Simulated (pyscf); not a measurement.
Four-centre exchange: Cl–Sn(Cl)(Cl)–Cl + H₂S → HCl + HS–Sn(Cl)(Cl)–Cl

Gas phase, singlet surface, charge 0. Bonds broken: Cl1–Sn2, S6–H7. Bonds formed: Cl1–H7, Sn2–S6. Optimised with ωB97X-D3(BJ)/def2-SVP in PySCF.

Transition state (Å):

```xyz
8

Cl     1.2328    -0.6367     0.5044
Sn    -1.3399    -0.4188     0.0040
Cl    -1.1971    -2.4329    -1.1234
Cl    -3.4539     0.2681    -0.7273
Cl    -1.6805    -0.3109     2.2849
S     -0.1663     1.4759    -1.1885
H      0.9562     0.6125    -0.4785
H     -0.1536     0.7899    -2.3520
```

One imaginary mode, 831i cm⁻¹; descent along it reached the two sides named, in the forms told below.

```csv
bond,change,reactant side (Å),saddle,product side
Cl1–Sn2,breaks,2.318,2.6,3.3
S6–H7,breaks,1.347,1.584,3.9
Cl1–H7,forms,3.4,1.613,1.288
Sn2–S6,forms,2.9,2.528,2.358
```

Electronic energies relative to the separated reactants (eV):

| level | barrier | reaction energy | reverse barrier |
|---|---|---|---|
| ωB97X-D3(BJ)/def2-TZVP | 0.71 | +0.15 | 0.56 |
| PBE/def2-TZVP | 0.59 | +0.17 | 0.43 |
| r²SCAN/def2-TZVP | 0.62 | +0.19 | 0.43 |
| B3LYP-D3(BJ)/def2-TZVP | 0.73 | +0.18 | 0.54 |
| PBE0-D3(BJ)/def2-TZVP | 0.63 | +0.16 | 0.47 |
| M06-2X/def2-TZVP | 0.87 | +0.23 | 0.64 |
| ωB97M-D3(BJ)/def2-TZVP | 0.92 | +0.20 | 0.72 |
| HF/def2-TZVP | 1.83 | +0.31 | 1.53 |

With ωB97M-D3(BJ)/def2-TZVP energies and thermal terms (ideal gas, 1 atm, RRHO with modes under 100 cm⁻¹ raised to 100, one conformer, R ln 2 for chiral ones without a mode under 150 cm⁻¹), in eV:

| T (K) | ΔH‡ | ΔG‡ | ΔH | ΔG |
|---|---|---|---|---|
| 298 | 0.86 | 1.32 | +0.20 | +0.14 |
| 600 | 0.89 | 1.77 | +0.22 | +0.08 |
| 900 | 0.92 | 2.21 | +0.23 | +0.01 |
| 1200 | 0.96 | 2.63 | +0.25 | -0.06 |

On the reactant side the descent ends in an adduct with a S–Sn contact, 0.28 eV under the separated species and 1.00 eV under the saddle at ωB97X-D3(BJ)/def2-TZVP. On the product side the descent ends in a complex (not fully relaxed), 0.21 eV under the separated species and 0.76 eV under the saddle at ωB97X-D3(BJ)/def2-TZVP. What is counted as formed (S–Sn) is already present as a longer contact in the reactant adduct; forming that adduct is a step of its own. The separated product HS–SnCl₃ kept one small imaginary mode (20i cm⁻¹), so it is not a strict minimum, and ΔG of reaction is less certain for it. One saddle was located; it need not be the lowest between these sides. Elements past Kr carry the def2 core potentials, without spin-orbit coupling.
